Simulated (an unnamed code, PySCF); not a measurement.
Pair of molecules: HCl (SMILES Cl) (first 2 atoms) with HCl (SMILES Cl); geometry from B3LYP-D3(BJ)/def2-TZVP, rigid monomers moved along the line of their centres of mass till Cl1···H4 is 3.48 Å.
(charge 0, multiplicity 1):
```xyz
4

Cl     0.16152     0.47011     0.07032
H     -0.60972    -0.44580    -0.39279
Cl    -0.91225    -1.36372     4.31132
H     -0.49270    -0.71830     3.27840
```

Interaction energies are E(AB) − E(A) − E(B) at the monomers' geometry in the complex; basis-set methods are counterpoise corrected.

Correlated levels freeze the cores. CBS(a, b) extrapolates the correlation energy as X⁻³ and adds the Hartree–Fock energy of set b.

Codes used: unnamed code (Gaussian basis) for Hartree–Fock, density functionals and correlated methods; PySCF for the dispersion terms.

PBE/def2-TZVPPD gives -3.5 kJ/mol for the interaction energy.

Task: Predict the shift from PBE, with its sign, for: PBE-D3(BJ)/def2-TZVPPD, r2SCAN/def2-TZVPPD, B3LYP/def2-TZVPPD, wB97M-V/def2-TZVPPD, MP2/CBS(aug-cc-pV(T+d)Z, aug-cc-pV(Q+d)Z), MP2/CBS(aug-cc-pV(T+d)Z, aug-cc-pV(Q+d)Z) + ΔCCSD(T)/aug-cc-pV(T+d)Z.

Result: PBE-D3(BJ)/def2-TZVPPD -1.1; r2SCAN/def2-TZVPPD 0.2; B3LYP/def2-TZVPPD 1.2; wB97M-V/def2-TZVPPD -0.2; MP2/CBS(aug-cc-pV(T+d)Z, aug-cc-pV(Q+d)Z) -0.6; MP2/CBS(aug-cc-pV(T+d)Z, aug-cc-pV(Q+d)Z) + ΔCCSD(T)/aug-cc-pV(T+d)Z -0.4 kJ/mol. 2 of 6 lie above PBE; the widest gap is to B3LYP/def2-TZVPPD.

The unnamed code is a program for electronic structure.
